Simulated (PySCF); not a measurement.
Compound: C4H5F.
SMILES with atom numbers: `[F:1][C@H:2]1[CH:3]=[CH:4][CH2:5]1`

The computed photoelectron lines, unassigned: C 1s: 290.61 (area 1), 290.90 (area 1), 291.07 (area 1), 293.10 (area 1) eV; F 1s: 692.24 eV.

Method: PySCF, delta-SCF UKS SCAN, pcX-2 on the ionised atom, pcseg-1 elsewhere, spin-free X2C. Isolated species at its PBE0-D3(BJ)/def2-SVP geometry, gas phase.

Task: Which carbon gives which C 1s line?

Result: 290.61 eV: C3 (alkene CH carbon); 290.90 eV: C4 (alkene CH carbon); 291.07 eV: C5 (allylic carbon); 293.10 eV: C2 (sp3 C–F carbon). Lowest listed C 1s: C3, bonded to C (double bond), C and H. Highest, 2.49 eV above it: C2, bonded to F, 2 C and H. Summing the Pauling electronegativity differences to the bonded atoms, each weighted by its formal bond order, gives -0.35 for the lowest site and +1.08 for the highest; no listed site has a larger sum than the highest. The smallest sum, -0.70, belongs to C5, 0.46 eV above the lowest.

Bonded neighbours of each site: F1: C; C2: F, 2 C and H; C3: C (double bond), C and H; C4: C (double bond), C and H; C5: 2 C and 2 H.

Task: Which photon wavelength matches the C 1s of C3 threshold?

Result: λ = hc/E = 12398.42 eV Å / 290.61 eV = 42.663 Å.

Timing: the PySCF run behind this (10 atoms in its input) took 28 s of wall time on one thread (processor not recorded).
